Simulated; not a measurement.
Born–Oppenheimer molecular dynamics of AlBH6O (9 atoms, charge 0, multiplicity 1). It starts at the highest image of a converged band. Of that band: Neighbouring images differ by up to 1.3 eV, so the band resolves the path poorly. A vibrational analysis at the climbing image gives one clearly imaginary mode, 1353i cm⁻¹: a first-order saddle point.

The calculation used RKS PBE0-D4/def2-SVP.

```json
{
  "ensemble": "NVE (velocity Verlet)",
  "time step": "0.5 fs",
  "steps asked": "200",
  "starting velocities drawn for": "100 K",
  "seed": "8362"
}
```

First frame:

```xyz
9
Properties=species:S:1:pos:R:3
B -0.094 -0.124 0.206
H 0.547 -0.028 1.385
H 0.696 0.255 -0.630
H -1.142 0.466 0.352
O -0.219 -1.670 0.301
Al -0.822 -3.109 -0.413
H -0.540 -4.440 0.389
H -1.598 -2.992 -1.784
H 0.334 -1.029 1.198
```

(1) How far do the bonds stretch over the last three quarters of this one trajectory? (Pairs bonded in most of those frames.)

## Answers

(1) 
```tsv
bond	mean (Å)	spread (Å)	shortest	longest
B1–H2	1.223	0.014	1.20	1.25
B1–H3	1.220	0.013	1.19	1.24
B1–H4	1.224	0.016	1.21	1.28
O5–Al6	1.771	0.045	1.70	1.86
O5–H9	0.970	0.034	0.91	1.02
Al6–H7	1.588	0.027	1.54	1.62
Al6–H8	1.578	0.007	1.56	1.59
```

Mean temperature of the second half: 579 K. The conserved energy stayed within 0.23 meV per atom of its start (net change -0.12 meV per atom), so the integration is sound. The kinetic energy rose, since the run started high on the potential surface and went downhill. A run of 0.1 ps of so small a system gives no equilibrium averages. The orbitals stay closed-shell, which can raise the energy where a bond breaks towards radicals; this wasn't checked here.

The run took 3.2 min on 2 threads of Arm Neoverse V2, with other jobs on the host, peak memory 0.14 GiB.
